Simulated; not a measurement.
Molecular dynamics of C2H2O

Input:

```yaml
crystal:
  periodic: [false, false, false]
  atoms:
    - { symbol: C, position_ang: [-0.3605, 0.278202, -0.269885] }
    - { symbol: C, position_ang: [0.541939, -0.43508, 0.367164] }
    - { symbol: O, position_ang: [1.343326, -1.068474, 0.933095] }
    - { symbol: H, position_ang: [-1.222442, -0.220864, -0.740059] }
    - { symbol: H, position_ang: [-0.252423, 1.372517, -0.331715] }
basis:
  gaussian: { orbitals: def2-SVP }
hamiltonian:
  xc: lda
md:
  timestep: 0.5
  n_steps: 300
  ensemble: nvt_nose_hoover
  temperature: 500.0
  initial_velocities: maxwell_boltzmann
  seed: 507856
  nose_hoover: { tau: 50.0, chain_length: 3 }
scf:
  lower_state_search: "off"
```

Launched with:

```bash
$ dft run input.yaml --threads 1 --pin off --max-ram 2048MiB --backend cpu --events-out ev --progress --plain --runs-dir out
```

It starts from a relaxed structure.

Output, in part (step lines, the closing report, with atoms numbered from 0):

```
md step     0: t =     0.00 fs  T =   500.0 K  F+E_penalty+E_count = -4115.22576601 eV  E_kin = 0.193890 eV  conserved = -4115.03187601 eV  (15 SCF iters)
md step     1: t =     0.50 fs  T =   487.0 K  F+E_penalty+E_count = -4115.22061017 eV  E_kin = 0.188842 eV  conserved = -4115.03176840 eV  (22 SCF iters)
md step     2: t =     1.00 fs  T =   452.4 K  F+E_penalty+E_count = -4115.20699594 eV  E_kin = 0.175431 eV  conserved = -4115.03156589 eV  (22 SCF iters)
md step     3: t =     1.50 fs  T =   404.0 K  F+E_penalty+E_count = -4115.18799978 eV  E_kin = 0.156672 eV  conserved = -4115.03133363 eV  (22 SCF iters)
md step     4: t =     2.00 fs  T =   351.0 K  F+E_penalty+E_count = -4115.16722976 eV  E_kin = 0.136119 eV  conserved = -4115.03112640 eV  (22 SCF iters)
md step     5: t =     2.50 fs  T =   301.7 K  F+E_penalty+E_count = -4115.14794503 eV  E_kin = 0.116995 eV  conserved = -4115.03098125 eV  (22 SCF iters)
md step     6: t =     3.00 fs  T =   261.9 K  F+E_penalty+E_count = -4115.13244269 eV  E_kin = 0.101578 eV  conserved = -4115.03091762 eV  (22 SCF iters)
md step     7: t =     3.50 fs  T =   234.3 K  F+E_penalty+E_count = -4115.12172646 eV  E_kin = 0.090867 eV  conserved = -4115.03094050 eV  (22 SCF iters)
[... lines left out ...]
md step   297: t =   148.50 fs  T =   785.8 K  F+E_penalty+E_count = -4115.07759245 eV  E_kin = 0.304702 eV  conserved = -4115.02976787 eV  (22 SCF iters)
md step   298: t =   149.00 fs  T =   862.5 K  F+E_penalty+E_count = -4115.10788826 eV  E_kin = 0.334469 eV  conserved = -4115.03018182 eV  (22 SCF iters)
md step   299: t =   149.50 fs  T =   950.7 K  F+E_penalty+E_count = -4115.14296812 eV  E_kin = 0.368665 eV  conserved = -4115.03088935 eV  (22 SCF iters)
md step   300: t =   150.00 fs  T =  1022.7 K  F+E_penalty+E_count = -4115.17176066 eV  E_kin = 0.396573 eV  conserved = -4115.03151454 eV  (22 SCF iters)
Total energy: -4115.17177996 eV, -151.2297735498 hartree
Atom 0 at    -0.352020     0.279775    -0.275747 Å, force    -0.673732    -1.177929    -0.052546 eV/Å
Atom 1 at     0.535189    -0.428985     0.383666 Å, force     0.376496    -0.226433    -0.047139 eV/Å
Atom 2 at     1.347947    -1.074931     0.928286 Å, force    -0.388434     0.281753    -0.104707 eV/Å
Atom 3 at    -1.269117    -0.171841    -0.705935 Å, force     0.277983    -0.234231     0.193086 eV/Å
Atom 4 at    -0.299706     1.334618    -0.416300 Å, force     0.407686     1.356841     0.011305 eV/Å
Dipole moment:    -0.220855     0.164304    -0.137504 e Å
```

The steps, from the saved trajectory:

```csv
time (fs),T (K),potential energy less start (eV),conserved less start (meV/atom)
0.0,500,0.000,0.00
5.0,201,0.117,0.11
10.0,224,0.108,0.08
15.0,322,0.073,0.11
20.0,128,0.152,0.19
25.0,328,0.079,0.16
30.0,201,0.136,0.23
35.0,261,0.120,0.20
40.0,327,0.106,0.19
45.0,129,0.191,0.23
50.0,415,0.092,0.15
55.0,285,0.160,0.22
60.0,467,0.105,0.16
65.0,474,0.128,0.15
70.0,235,0.233,0.21
75.0,720,0.067,0.09
80.0,337,0.237,0.19
85.0,437,0.207,0.22
90.0,738,0.112,0.28
95.0,254,0.315,0.48
100.0,498,0.228,0.38
105.0,472,0.248,0.34
110.0,414,0.276,0.35
115.0,864,0.107,0.15
120.0,454,0.271,0.35
125.0,679,0.186,0.23
130.0,584,0.225,0.25
135.0,580,0.227,0.22
140.0,763,0.156,0.07
145.0,447,0.279,0.31
150.0,1023,0.054,0.07
```

The run went to its last step. The conserved energy stayed within 0.51 meV per atom of its start (net change 0.072 meV per atom), so the integration is sound. A run of 0.15 ps of so small a system gives no equilibrium averages.

The same pairs are bonded in the first frame and the last. Pairs count as bonded within 1.25 times the sum of covalent radii (0.12 Å more for H–H).

Last frame:

```xyz
5
Properties=species:S:1:pos:R:3
C -0.352 0.280 -0.276
C 0.535 -0.429 0.384
O 1.348 -1.075 0.928
H -1.269 -0.172 -0.706
H -0.300 1.335 -0.416
```

The run took 2.3 min on 1 thread of Intel(R) Xeon(R) Platinum 8488C (Sapphire Rapids), with other jobs on the host, peak memory 0.1 GiB.
